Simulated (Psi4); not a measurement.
Dimer: H2S (SMILES S) (first 3 atoms) with H2S (SMILES S); geometry from B3LYP-D3(BJ)/def2-TZVP, rigid monomers moved along the line of their centres of mass till S1···H5 is 2.44 Å.
(charge 0, multiplicity 1):
```xyz
6

S     -0.532    -0.170    -0.047
H      0.136     0.982    -0.224
H      0.512    -0.910    -0.455
S      0.985    -0.425     3.405
H      0.332    -0.333     2.231
H     -0.095    -0.903     4.043
```

These are SAPT0/jun-cc-pV(D+d)Z run with Psi4 values and carry that method's errors.

**Question.** Which attractive term is largest, and how does the interaction split up?

**Answer.** electrostatics -22.3, exchange 40.8, induction -9.6, dispersion -8.6, total 0.3 kJ/mol; the largest attraction is electrostatics.
